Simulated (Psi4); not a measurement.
**C4H8O2 (1,3-dioxane): PBE/6-31G(d) (spherical functions)**

What is the vertical ionisation energy of C4H8O2 (1,3-dioxane) at PBE/6-31G* (spherical functions)? 

The results are computed with Psi4 1.11.

2 further runs of the same task are left out: 1 that didn't finish, 1 set aside as unsound or not needed.

## Step 1: The molecule

C4H8O2: 14 atoms, total charge 0, spin state singlet. As SMILES, `C1COCOC1`. Geometry: relaxed at PBE0-D4/def2-TZVP. This is one conformer, not always the lowest.

Bond lengths: C1–C2 1.518 Å, C2–O3 1.414 Å, O3–C4 1.394 Å, C4–O5 1.394 Å, C1–C6 1.518 Å, O5–C6 1.414 Å, C1–H7 1.093 Å, C1–H8 1.094 Å, C2–H9 1.091 Å, C2–H10 1.102 Å, C4–H11 1.107 Å, C4–H12 1.089 Å, C6–H13 1.091 Å, C6–H14 1.102 Å. Some angles: C1–C2–O3 110.4°, C2–C1–C6 108.6°, C2–O3–C4 110.8°, O3–C4–O5 113.0°, C4–O5–C6 110.8°, C1–C6–O5 110.4°, C1–C2–H9 112.1°, C1–C2–H10 110.0°, O3–C2–H9 106.8°, O3–C2–H10 109.4°.

## Step 2: The energy at PBE/6-31G(d) (spherical functions)

Contents of job.json:

```json
{
 "schema_name": "qcschema_input",
 "schema_version": 1,
 "molecule": {
  "schema_name": "qcschema_molecule",
  "schema_version": 2,
  "symbols": ["C", "C", "O", "C", "O", "C", "H", "H", "H", "H", "H", "H", "H", "H"],
  "geometry": [-2.10562733, 0.53445234, -0.71100945, 0.01816027, 2.41918959, -0.30592776, 2.34399739, 1.38972349, -1.12484058, 2.84906449, -0.88119819, 0.11156943, 1.03791318, -2.73594548, -0.358122, -1.36657434, -1.95495947, 0.50695683, -2.39530345, 0.24968951, -2.73675807, -3.8694599, 1.24379884, 0.10128932, -0.2725741, 4.15626364, -1.37694894, 0.15329458, 2.91781273, 1.711884, 2.97238802, -0.53758929, 2.1707284, 4.64530586, -1.5835716, -0.60801938, -2.68622679, -3.46806318, 0.03992991, -1.32430117, -1.74965962, 2.57928719],
  "molecular_charge": 0,
  "molecular_multiplicity": 1,
  "fix_symmetry": "c1",
  "fix_com": true,
  "fix_orientation": true
 },
 "driver": "energy",
 "model": {
  "method": "pbe",
  "basis": "6-31G*"
 },
 "keywords": {
  "puream": true,
  "e_convergence": 1e-09,
  "d_convergence": 1e-08,
  "scf_type": "pk",
  "dft_radial_points": 99,
  "dft_spherical_points": 590,
  "scf_properties": ["MAYER_INDICES", "LOWDIN_CHARGES", "DIPOLE"]
 }
}
```

On the command line:

```console
$ psi4 --qcschema job.json -n 1 --memory 2200MB
```

stdout:

```text
[...]
  Running in c1 symmetry.
[...]
  Nuclear repulsion =  266.505431739162987
[...]
  Multiplicity = 1
[...]
  Nalpha       = 24
  Nbeta        = 24
[...]
    Number of basis functions: 100
[...]
   @RKS iter   1:  -306.89857056078404    5.43680e-02   8.61043e-03 DIIS/ADIIS
[...]
   @RKS iter  12:  -307.28472588840668   -1.87583e-12   4.23572e-09 DIIS
[...]
    Orbital Energies [Eh]
    ---------------------
    Doubly Occupied:
       1A    -18.768935     2A    -18.768912     3A     -9.969375
       4A     -9.933314     5A     -9.933310     6A     -9.887799
       7A     -0.987720     8A     -0.920119     9A     -0.720908
      10A     -0.611300    11A     -0.609646    12A     -0.517817
      13A     -0.462327    14A     -0.445091    15A     -0.423095
      16A     -0.399852    17A     -0.389707    18A     -0.357623
      19A     -0.346303    20A     -0.309197    21A     -0.277161
      22A     -0.267236    23A     -0.216324    24A     -0.208885
[...]
  @RKS Final Energy:  -307.28472588840668
   => Energetics <=
    Nuclear Repulsion Energy =            266.5054317391629866
    One-Electron Energy =                -946.4071784905942195
    Two-Electron Energy =                 414.2075323483992406
    DFT Exchange-Correlation Energy =     -41.5905114853746909
    Empirical Dispersion Energy =           0.0000000000000000
    VV10 Nonlocal Energy =                  0.0000000000000000
    Total Energy =                       -307.2847258884066832
[...]
 Multipole Moments:
 ------------------------------------------------------------------------------------
     Multipole            Electronic (a.u.)      Nuclear  (a.u.)        Total (a.u.)
 ------------------------------------------------------------------------------------
 L = 1.  Multiply by 2.5417464519 to convert [e a0] to [Debye]
 Dipole X            :        -21.1723558           20.6485462           -0.5238096
 Dipole Y            :          9.0775867           -8.8361893            0.2413974
 Dipole Z            :         12.7793426          -12.3727739            0.4065687
 Magnitude           :                                                    0.7056538
[...]
```

The result, in JSON:

```text
{
 "driver": "energy",
 "model": {
  "method": "pbe",
  "basis": "6-31G*"
 },
 "success": true,
 "return_result": -307.2847258884067,
 "properties": {
  "calcinfo_nbasis": 100,
  "calcinfo_nmo": 100,
  "calcinfo_nalpha": 24,
  "calcinfo_nbeta": 24,
  "calcinfo_natom": 14,
  "nuclear_repulsion_energy": 266.505431739163,
  "return_energy": -307.2847258884067,
  "scf_one_electron_energy": -946.4071784905942,
  "scf_two_electron_energy": 414.20753234839924,
  "scf_xc_energy": -41.59051148537469,
  "scf_dipole_moment": [-0.5238096354604131, 0.24139741981079865, 0.40656865146942067],
  "scf_total_energy": -307.2847258884067,
  "scf_iterations": 12
 }
}
```

It took 25 s on 1 thread of Intel Xeon 6975P-C (Granite Rapids), shared host; peak memory 1.1 GiB.

## Step 3: The doublet cation at the same level

Contents of calc.py:

```python
import psi4

psi4.set_memory(2200000000)
psi4.set_num_threads(1)
psi4.core.set_output_file('c4h8o2.out', False)

geom = psi4.geometry("""
1 2
C
C 1 1.517807
O 2 1.413996 1 110.36877
C 3 1.394147 2 110.80156 1 -56.64974
O 4 1.394155 3 113.04005 2 61.42221
C 5 1.413989 4 110.80164 3 -61.42207
H 1 1.093319 2 109.44226 3 -66.8595
H 1 1.094016 7 108.23483 6 -120.52776
H 2 1.090803 3 106.75007 4 -178.68975
H 2 1.10222 9 108.10518 3 117.63845
H 4 1.106653 3 109.3766 2 -60.70052
H 4 1.089337 11 110.41384 5 -117.8518
H 6 1.090809 5 106.74979 4 178.68918
H 6 1.102225 13 108.10498 5 -117.63814
symmetry c1
""")

options = {'basis': '6-31G*', 'reference': 'uks', 'puream': True, 'e_convergence': 1e-09, 'd_convergence': 1e-08, 'scf_type': 'pk', 'dft_radial_points': 99, 'dft_spherical_points': 590, 'maxiter': 100}
psi4.set_options(options)

e_tot = psi4.energy('pbe')
print(f'total energy {e_tot:.8f} hartree = {e_tot * 27.211386:.5f} eV')
```

On the command line:

```console
$ python calc.py
```

c4h8o2.out:

```text
[...]
  Running in c1 symmetry.
[...]
  Nuclear repulsion =  266.505468000602320
[...]
  Multiplicity = 2
[...]
  Nalpha       = 24
  Nbeta        = 23
[...]
    Number of basis functions: 100
[...]
   @UKS iter   1:  -306.69809933552654    2.54841e-01   6.85437e-03 DIIS/ADIIS
[...]
   @UKS iter  22:  -306.94898800662668   -3.14913e-11   4.88022e-09 DIIS
[...]
   @S^2 Observed:                7.521441017E-01
[...]
    Orbital Energies [Eh]
    ---------------------
    Alpha Occupied:
       1A    -19.073984     2A    -19.073960     3A    -10.204822
       4A    -10.168014     5A    -10.168009     6A    -10.128423
       7A     -1.268672     8A     -1.204357     9A     -0.963072
      10A     -0.857066    11A     -0.855935    12A     -0.752892
      13A     -0.704370    14A     -0.700376    15A     -0.661674
      16A     -0.638108    17A     -0.635552    18A     -0.603438
      19A     -0.593281    20A     -0.539819    21A     -0.521579
      22A     -0.517429    23A     -0.496127    24A     -0.478800
    Alpha Virtual:
      25A     -0.141968    26A     -0.137036    27A     -0.110763
[...]
  @UKS Final Energy:  -306.94898800662668
   => Energetics <=
    Nuclear Repulsion Energy =            266.5054680006023204
    One-Electron Energy =                -934.5108272766917707
    Two-Electron Energy =                 402.2689226612651510
    DFT Exchange-Correlation Energy =     -41.2125513918024495
    Empirical Dispersion Energy =           0.0000000000000000
    VV10 Nonlocal Energy =                  0.0000000000000000
    Total Energy =                       -306.9489880066266778
[...]
 Multipole Moments:
 ------------------------------------------------------------------------------------
     Multipole            Electronic (a.u.)      Nuclear  (a.u.)        Total (a.u.)
 ------------------------------------------------------------------------------------
 L = 1.  Multiply by 2.5417464519 to convert [e a0] to [Debye]
 Dipole X            :          0.5591382           -0.8774721           -0.3183339
 Dipole Y            :         -3.1085616            3.9567917            0.8482301
 Dipole Z            :          1.0374396           -1.2259919           -0.1885523
 Magnitude           :                                                    0.9254094
[...]
```

On the terminal:

```text
total energy -306.94898801 hartree = -8352.50739 eV
```

Wall time 60 s (1 thread of Intel Xeon 6975P-C (Granite Rapids), shared host); peak memory 1.1 GiB.

## Step 4: What came out

At PBE/6-31G* (spherical functions):

| quantity | value |
| --- | --- |
| singlet C4H8O2: total energy | -307.28473 Eh |
| singlet C4H8O2: dipole moment | 1.79 D |
| singlet C4H8O2: HOMO energy | -5.68 eV |
| singlet C4H8O2: LUMO energy | 1.88 eV |
| singlet C4H8O2: HOMO–LUMO gap | 7.56 eV |
| doublet cation: total energy | -306.94899 Eh |
| doublet cation: HOMO energy (highest over α and β) | -12.60 eV |
| doublet cation: LUMO energy (lowest over α and β) | -12.55 eV |
| doublet cation: ⟨S²⟩ | 0.752 |
| vertical ionisation energy (to the doublet cation) | 9.136 eV |

What this shows: The vertical ionisation energy comes to 9.14 eV (881 kJ/mol). The negative HOMO energy of the first species, 5.68 eV, lies 3.45 eV below that difference.
